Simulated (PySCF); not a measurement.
**From a raw peak list to a structure**

Formula C4H8O. The spectrum was simulated from the full spin Hamiltonian at 400 MHz with 1.2 Hz Lorentzian lines, from shifts rounded to 0.01 ppm and J to 0.1 Hz, couplings under 1 Hz left out.

Maxima in ppm (height), grouped by integral:
1H: 6.880 (16), 6.860 (16), 6.841 (17), 6.820 (17)
2H: 4.032 (16), 4.027 (21), 4.002 (21), 3.998 (18), 3.993 (14), 3.988 (26), 3.982 (26), 3.977 (13)
2H: 3.600 (16), 3.580 (49), 3.560 (50), 3.541 (17)
3H: 1.330 (51), 1.310 (100), 1.290 (49)

- GIAO B3LYP/pcSseg-2 shieldings
- J couplings at B3LYP/pcJ-1 (without the spin–dipole term)
- structure optimised with PBE0-D3(BJ)/def2-SVP
- code: PySCF 2.14
- rapidly exchanging positions averaged, no solvent model, one conformer, non-relativistic

Shifts are taken against calculated references (same method and geometry level): TMS for $^{1}$H (σref 31.39).

(1) Analyse the multiplets.

(2) What is the compound?

Results:

(1) $^{1}$H NMR (400 MHz, computed): δ 6.85 (m, 1H), 4.01 (dd, J = 15.8, 1.8 Hz, 1H), 3.99 (dd, J = 8.1, 1.8 Hz, 1H), 3.57 (q, J = 7.9 Hz, 2H), 1.31 (t, J = 7.9 Hz, 3H). These are first-order names from the parameters used; overlap and second-order distortion can hide them in the list.

(2) ethyl vinyl ether.

Structure with atom numbers: `[CH2:1]=[CH:2][O:3][CH2:4][CH3:5]`; H(Xn) means a hydrogen on atom n. Ha(C1) is cis to O3; Hb(C1) is trans to O3.

1. δ 6.85: H(C2), hydrogen on an alkene carbon bearing oxygen, coupled to Ha(C1) (15.8 Hz), Hb(C1) (8.1 Hz).
2. δ 4.01: Ha(C1), hydrogen on a β carbon of an enol-ether or enamine type C=C, coupled to H(C2) (15.8 Hz), Hb(C1) (1.8 Hz).
3. δ 3.99: Hb(C1), hydrogen on a β carbon of an enol-ether or enamine type C=C, coupled to H(C2) (8.1 Hz), Ha(C1) (1.8 Hz).
4. δ 3.57: H(C4), hydrogen on an sp3 CH2 bonded to O, coupled to H(C5) (7.9 Hz).
5. δ 1.31: H(C5), hydrogen on a methyl carbon, coupled to H(C4) (7.9 Hz).

This is the structure that produced the data.

Multiplet labels drop couplings under 1 Hz and merge nearly equal ones. Unscaled 3J(H,H) at this level run about 10 % above measured values.

Wall-clock times with 13 atoms in the input: B3LYP/pcJ-1 indirect spin-spin coupling, 20 s; B3LYP/pcSseg-2 NMR shielding, 29 s. They ran on one thread (processor not recorded). This isn't a like-for-like benchmark.
